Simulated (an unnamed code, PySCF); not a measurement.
Gas-phase reaction in SMILES: CC(N)=O -> C[C]=O + [NH2] (NH2) (the C-N bond at the site shown breaks; other sites are not compared here)
Geometries: B3LYP-D3(BJ)/def2-TZVP minima from the unnamed code, one conformer each, not searched for the lowest.

Wanted: bond dissociation energy (enthalpy at 298 K, with B3LYP-D3(BJ) rigid-rotor harmonic-oscillator terms from PySCF), in kcal/mol. Cores are frozen in the correlated levels unless marked. Open shells are spin-unrestricted. Spin-orbit coupling is left out. No relativistic terms. Basis-set limits of correlation are two-point, X^-3; Hartree-Fock from the larger set. The bracket is a focal-point correction in the basis named.

From measured enthalpies of formation at 298 K: 99.8 kcal/mol (CC(N)=O -57.0, G2/97 table; C[C]=O -2.3, ATcT 1.112; [NH2] (NH2) 45.1, G2/97 table). It holds spin-orbit effects, and any other conformers, which the calculations lack, and core correlation, which the frozen-core levels lack. This is an older compilation, not checked against later work.

| level | program | bond dissociation energy (kcal/mol) | error against measurement |
|---|---|---|---|
| HF/cc-pVDZ | unnamed code | 68.2 | -31.6 |
| SVWN5/def2-TZVPD | unnamed code | 120.9 | 21.1 |
| r2SCAN/def2-TZVPD | unnamed code | 94.3 | -5.5 |
| B3LYP/def2-TZVPD | unnamed code | 92.2 | -7.6 |
| PBE0/STO-3G | unnamed code | 95.9 | -3.9 |
| PBE0/def2-QZVPP | unnamed code | 97.4 | -2.4 |
| BHLYP/def2-TZVPD | unnamed code | 90.9 | -8.9 |
| HSE06/def2-TZVPD | unnamed code | 97.4 | -2.4 |
| LC-wPBE-D3(BJ)/def2-TZVPD | unnamed code + dftd3 | 98.6 | -1.2 |
| wB97X-V/def2-TZVPD | unnamed code | 98.3 | -1.5 |
| RPA@PBE/cc-pVTZ | unnamed code | 88.8 | -11.0 |
| MP2/aug-cc-pVDZ | unnamed code | 98.7 | -1.1 |
| RI-MP2/CBS(cc-pVTZ,cc-pVQZ) | unnamed code | 105.5 | 5.7 |
| SCS-MP2/6-31G | unnamed code | 95.3 | -4.5 |
| SCS-MP2/6-31G* | unnamed code | 96.5 | -3.3 |
| SCS-MP2/aug-cc-pVDZ | unnamed code | 95.4 | -4.4 |
| SCS-MP2/cc-pVDZ | unnamed code | 94.0 | -5.8 |
| CCSD/6-31G* | unnamed code | 91.7 | -8.1 |
| CCSD(T) with core electrons/cc-pwCVTZ | unnamed code | 95.9 | -3.9 |
| RI-MP2/CBS(aug-cc-pVTZ,aug-cc-pVQZ)+[CCSD(T)-MP2]/aug-cc-pVDZ | unnamed code | 98.1 | -1.7 |
| RI-MP2/CBS(cc-pVTZ,cc-pVQZ)+[CCSD(T)-MP2]/cc-pVTZ | unnamed code | 98.4 | -1.4 |
